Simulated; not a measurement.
Species: F, charge 0, doublet.

Total energies in hartree. Open shells are spin-unrestricted; no spin-orbit coupling. Correlated methods leave the cores frozen. No relativity.

```tsv
species	HF/aug-cc-pVTZ	CCSD(T)/aug-cc-pVTZ	HF/aug-cc-pVQZ	CCSD(T)/aug-cc-pVQZ	CCSDT(Q)/aug-cc-pVQZ
1: F (doublet)	-99.40688	-99.62783	-99.41409	-99.65291	-99.65320
2: F+ (triplet)	-98.83088	-98.99337	-98.83884	-99.01544	-99.01566
```

Q: Work out the first ionisation energy (F+ (triplet) against F (doublet)) in eV: take Hartree-Fock from aug-cc-pVQZ, extrapolate the CCSD(T) correlation energy as X^-3 (X = 3, 4), and add CCSDT(Q) - CCSD(T) in aug-cc-pVQZ. 1 hartree = 27.211 eV.

A: 
Species 1: correlation (64·(-0.23882) - 27·(-0.22095))/37 = -0.25186; step -0.00029; E1 = -99.41409 + (-0.25186) + (-0.00029) = -99.66624
Species 2: correlation (64·(-0.17660) - 27·(-0.16249))/37 = -0.18690; step -0.00022; E2 = -98.83884 + (-0.18690) + (-0.00022) = -99.02596
-1·E1 +1·E2 = 0.64028 hartree = 17.42 eV. Measured: 17.42 eV (NIST values in pymatgen's periodic table), between the lowest fine-structure levels. The composite differs from it by +0.00 eV; core, relativistic and spin-orbit terms are not in it.
